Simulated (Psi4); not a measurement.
# [SiH3]+ (SMILES [SiH3+]) at TPSS/cc-pV5Z (density fitting, sweep point 4)

What is the energy change on altering one bond length of [SiH3]+ at TPSS/cc-pV5Z (density fitting, sweep point 4)? Input form: a Python script.

The calculation is run with Psi4 1.11.

**1. The structure to begin with**

[SiH3]+: 4 atoms, total charge +1, spin state singlet. SMILES: `[SiH3+]`. The coordinates come from a PBE0-D4/def2-TZVP relaxation.

Bond lengths: Si1–H2 1.472 Å, Si1–H3 1.472 Å, Si1–H4 1.472 Å. Angles: H2–Si1–H3 120.0°, H2–Si1–H4 120.0°, H3–Si1–H4 120.0°.

**2. A single-point energy at TPSS/cc-pV5Z (density fitting, sweep point 4)**

File job.py:

```python
import psi4

psi4.set_memory(1600000000)
psi4.set_num_threads(1)
psi4.core.set_output_file('psi4.out', False)

mol = psi4.geometry("""
1 1
Si     0.000000     0.000000     0.000000
H      0.686900     0.675400     1.113000
H     -0.118400    -1.467200    -0.009900
H     -0.568500     0.791700    -1.103100
symmetry c1
""")

psi4.set_options({
    'puream': True,
    'scf_type': 'df',
    'dft_radial_points': 99,
    'dft_spherical_points': 590,
})

e_tot = psi4.energy("tpss/cc-pV5Z")
print(f'tpss/cc-pV5Z energy: {e_tot:.10f} Eh')
```

The run is started by

```console
$ python job.py
```

psi4.out:

```text
[...]
  Running in c1 symmetry.
[...]
  Nuclear repulsion =   15.721450087033412
[...]
  Multiplicity = 1
[...]
  Nalpha       = 8
  Nbeta        = 8
[...]
    Number of basis functions: 260
[...]
   @DF-RKS iter   1:  -290.96302125318925   -5.02986e-02   1.06220e-03 DIIS/ADIIS
[...]
   @DF-RKS iter   6:  -290.97666086494655   -7.29368e-08   9.65961e-08 DIIS
[...]
    Orbital Energies [Eh]
    ---------------------
    Doubly Occupied:
       1A    -66.010126     2A     -5.451867     3A     -3.836038
       4A     -3.820527     5A     -3.820526     6A     -0.777723
       7A     -0.610393     8A     -0.610385
[...]
  @DF-RKS Final Energy:  -290.97666086494655
   => Energetics <=
    Nuclear Repulsion Energy =             15.7214500870334124
    One-Electron Energy =                -428.6877421313783998
    Two-Electron Energy =                 143.7520088476618980
    DFT Exchange-Correlation Energy =     -21.7623776682634578
    Empirical Dispersion Energy =           0.0000000000000000
    VV10 Nonlocal Energy =                  0.0000000000000000
    Total Energy =                       -290.9766608649465525
[...]
 Multipole Moments:
 ------------------------------------------------------------------------------------
     Multipole            Electronic (a.u.)      Nuclear  (a.u.)        Total (a.u.)
 ------------------------------------------------------------------------------------
 L = 1.  Multiply by 2.5417464519 to convert [e a0] to [Debye]
 Dipole X            :         -0.0000023            0.0000000           -0.0000023
 Dipole Y            :          0.0001202           -0.0000845            0.0000357
 Dipole Z            :         -0.0000051           -0.0000000           -0.0000051
 Magnitude           :                                                    0.0000361
[...]
```

On the terminal:

```text
tpss/cc-pV5Z energy: -290.9766608649 Eh
```

Wall time 29 s (1 thread of Intel Xeon 6975P-C (Granite Rapids), shared host); peak memory 1.6 GiB.

**3. The distorted shape, same level**

File job.py:

```python
import psi4

psi4.set_memory('1600 MB')
psi4.set_num_threads(1)
psi4.set_output_file('h3si.out', False)

molecule = psi4.geometry("""
1 1
Si     0.113696    -0.158334     0.220612
H      0.800596     0.517066     1.333612
H     -0.004704    -1.625534     0.210712
H     -0.568500     0.791700    -1.103100
symmetry c1
""")

psi4.set_options({
    'basis': 'cc-pV5Z',
    'puream': True,
    'scf_type': 'df',
    'dft_radial_points': 99,
    'dft_spherical_points': 590,
})

result, w = psi4.energy('tpss', return_wfn=True)
print('E =', round(result, 9))
```

The run is started by

```console
$ python job.py
```

h3si.out:

```text
[...]
  Running in c1 symmetry.
[...]
  Nuclear repulsion =   14.844403831432540
[...]
  Multiplicity = 1
[...]
  Nalpha       = 8
  Nbeta        = 8
[...]
    Number of basis functions: 260
[...]
   @DF-RKS iter   1:  -290.94350830246765   -7.74124e-02   1.02706e-03 ADIIS/DIIS
[...]
   @DF-RKS iter   6:  -290.95573205398642   -9.27702e-08   2.92679e-07 DIIS
[...]
    Orbital Energies [Eh]
    ---------------------
    Doubly Occupied:
       1A    -66.020804     2A     -5.458693     3A     -3.842640
       4A     -3.828283     5A     -3.827321     6A     -0.764860
       7A     -0.610627     8A     -0.576542
[...]
  @DF-RKS Final Energy:  -290.95573205398642
   => Energetics <=
    Nuclear Repulsion Energy =             14.8444038314325404
    One-Electron Energy =                -426.9510679240074182
    Two-Electron Energy =                 142.8480144884601941
    DFT Exchange-Correlation Energy =     -21.6970824498717647
    Empirical Dispersion Energy =           0.0000000000000000
    VV10 Nonlocal Energy =                  0.0000000000000000
    Total Energy =                       -290.9557320539864236
[...]
 Multipole Moments:
 ------------------------------------------------------------------------------------
     Multipole            Electronic (a.u.)      Nuclear  (a.u.)        Total (a.u.)
 ------------------------------------------------------------------------------------
 L = 1.  Multiply by 2.5417464519 to convert [e a0] to [Debye]
 Dipole X            :          0.0842354           -0.0961105           -0.0118752
 Dipole Y            :         -0.1171978            0.1337598            0.0165620
 Dipole Z            :          0.1634472           -0.1864898           -0.0230425
 Magnitude           :                                                    0.0307616
[...]
```

On the terminal:

```text
E = -290.955732054
```

Wall time 29 s (1 thread of Intel Xeon 6975P-C (Granite Rapids), shared host); peak memory 1.5 GiB.

**4. Results**

Level: TPSS/cc-pV5Z (density fitting, sweep point 4).

| quantity | value |
| --- | --- |
| first shape: total energy | -290.97666 Eh |
| first shape: HOMO energy | -16.61 eV |
| first shape: LUMO energy | -11.00 eV |
| first shape: HOMO–LUMO gap | 5.61 eV |
| distorted shape: total energy | -290.95573 Eh |
| distorted shape: HOMO energy | -15.69 eV |
| distorted shape: LUMO energy | -10.96 eV |
| distorted shape: HOMO–LUMO gap | 4.72 eV |
| energy change with the Si1–H4 bond stretched from 1.472 to 1.766 Å | 0.570 eV |

**Reading.** With the Si1–H4 bond stretched from 1.472 to 1.766 Å the energy rises by 0.57 eV (13.1 kcal/mol). The first shape isn't relaxed at this level, so the change isn't measured from a minimum.
